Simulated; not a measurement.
Job for the program: R-wB97M-V/def2-TZVPPD on SiH4 (SMILES [SiH4]). Files ending in .json are basis or fitting sets from the Basis Set Exchange.

Input:
```yaml
crystal:
  periodic: [false, false, false]
  atoms:
    - {symbol: Si, position_ang: [0.01950244, 0.15673216, 3.41009185]}
    - {symbol: H, position_ang: [0.83539868, 1.26625768, 2.87322551]}
    - {symbol: H, position_ang: [-1.36150382, 0.24779467, 2.88510926]}
    - {symbol: H, position_ang: [-0.01570407, 0.23435053, 4.88886131]}
    - {symbol: H, position_ang: [0.60912343, -1.14017927, 3.00673660]}
basis:
  gaussian:
    orbitals: def2-TZVPPD.json
hamiltonian:
  xc: {name: wB97M-V}
scf: {lower_state_search: off}
```

It printed:

```
Functional definition: wB97M-V
[...]
these checks for a lower state are left out or cut short: stability, starts, cluster_reference, orbital_swaps, neighbouring_geometries, increment
integrals: 0.04 GiB planned
546 factors; their error is unknown
integrals: 0.07 GiB planned
174 factors; integrals over basis functions are off by at most 1.3e-5 eV
mean field: 0.40 GiB planned
mean field evaluation 1: about -7941.4001 eV, gradient 6.2e0 eV
mean field evaluation 2: about -7941.5354 eV, gradient 1.1e0 eV
mean field evaluation 4: about -7941.5428 eV, gradient 1.0e-1 eV
mean field evaluation 8: about -7941.5484 eV, gradient 1.2e-3 eV
mean field -7941.54844672 eV, -291.8465224420 hartree, gradient 1.9e-6 eV, S^2 0.000000; 0 other end points of the search recorded, 0 dependent functions left out
reference -7941.54848950 eV, -291.8465240142 hartree; 9, 9 occupied and 107, 107 virtual orbitals, 546 factors
Total energy: -7941.54848950 eV, -291.8465240142 hartree
Checks for a lower state left out: stability, starts, cluster_reference, orbital_swaps, neighbouring_geometries, increment
```

Self-consistency was reached.

Cost: very roughly 1.3 core-seconds.
